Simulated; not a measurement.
Input file for the program: R-PBE/def2-TZVPPD on CH3Cl (SMILES CCl) with ghost functions, monomers drawn apart or pushed together. Files ending in .json are basis or fitting sets from the Basis Set Exchange.

Input:
```yaml
crystal:
  periodic: [false, false, false]
  atoms:
    - {symbol: C, position_ang: [0.96196970, -0.43855477, 4.76314978]}
    - {symbol: Cl, position_ang: [2.12334071, -1.47045427, 3.85654029]}
    - {symbol: H, position_ang: [0.56734889, -1.02197341, 5.58917735]}
    - {symbol: H, position_ang: [1.49922401, 0.43098780, 5.12878208]}
    - {symbol: H, position_ang: [0.16970050, -0.14802064, 4.07939584]}
basis:
  gaussian:
    orbitals: def2-TZVPPD.json
    ghost_atoms:
      - {symbol: S, position_ang: [-1.99326862, -0.38723822, -0.43804603]}
      - {symbol: H, position_ang: [-1.26360320, 0.64389455, -0.89302091]}
      - {symbol: H, position_ang: [-0.90949051, -1.01259155, 0.05505483]}
hamiltonian:
  xc: {name: PBE}
scf: {lower_state_search: off}
```

It printed:

```
WARN dft: RAYON_NUM_THREADS=1 ignored (pool sized by the plan → 1); use --threads N
Functional definition: PBE
these checks for a lower state are left out or cut short: stability, starts, cluster_reference, orbital_swaps, neighbouring_geometries, increment
integrals: 0.12 GiB planned
1094 factors; their error is unknown
mean field: 0.82 GiB planned
mean field evaluation 1: about -13596.8603 eV, gradient 5.1e1 eV
mean field evaluation 2: about -13587.1946 eV, gradient 7.5e1 eV
mean field evaluation 4: about -13602.7600 eV, gradient 3.4e0 eV
mean field evaluation 8: about -13602.7836 eV, gradient 3.1e-2 eV
mean field evaluation 16: about -13602.7622 eV, gradient 1.9e-5 eV
mean field -13602.76224426 eV, -499.8922921931 hartree, gradient 5.0e-6 eV, S^2 0.000000; 0 other end points of the search recorded, 0 dependent functions left out
reference -13602.76229517 eV, -499.8922940641 hartree; 13, 13 occupied and 211, 211 virtual orbitals, 1094 factors
Total energy: -13602.76229517 eV, -499.8922940641 hartree
Checks for a lower state left out: stability, starts, cluster_reference, orbital_swaps, neighbouring_geometries, increment
```

Self-consistency was reached.

Cost: roughly 2.9 core-seconds.
